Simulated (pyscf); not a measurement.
Thermochemistry of product channels of H₂P–Ga [singlet] + water (H₂O) on the singlet surface, in kJ/mol, from ωB97M-D3(BJ)/def2-TZVP energies (ideal gas, 1 atm, RRHO with modes under 100 cm⁻¹ raised to 100, one conformer, R ln 2 for chiral ones without a mode under 150 cm⁻¹). PySCF, gas phase, ωB97X-D3(BJ)/def2-SVP geometries.

```json
[
 {"products": "HO–GaH–PH₂", "ΔE": "-110.8", "ΔH(298 K)": "-113.8", "ΔG(600 K)": "-28.1", "ΔG(900 K)": "+12.2"},
 {"products": "O=Ga–PH₂ + hydrogen (H₂)", "ΔE": "(withheld)", "ΔH(298 K)": "+90.1", "ΔG(600 K)": "+110.1", "ΔG(900 K)": "(withheld)"}
]
```

Question: Some entries are withheld; supply them.

Answer: 
- O=Ga–PH₂ + hydrogen (H₂), ΔE: +107.4
- O=Ga–PH₂ + hydrogen (H₂), ΔG(900 K): +117.5

The channel to HO–GaH–PH₂ turns unfavourable between 298 and 1200 K (ΔG from -70.9 kJ/mol to +50.6 kJ/mol).

These are energies of the channels, which say nothing of barriers. O=Ga–PH₂ lies 69.9 kJ/mol over its isomer HO–Ga=PH (electronic energy, ωB97M-D3(BJ)/def2-TZVP). Elements up to Kr have no core potential and no relativistic terms here.
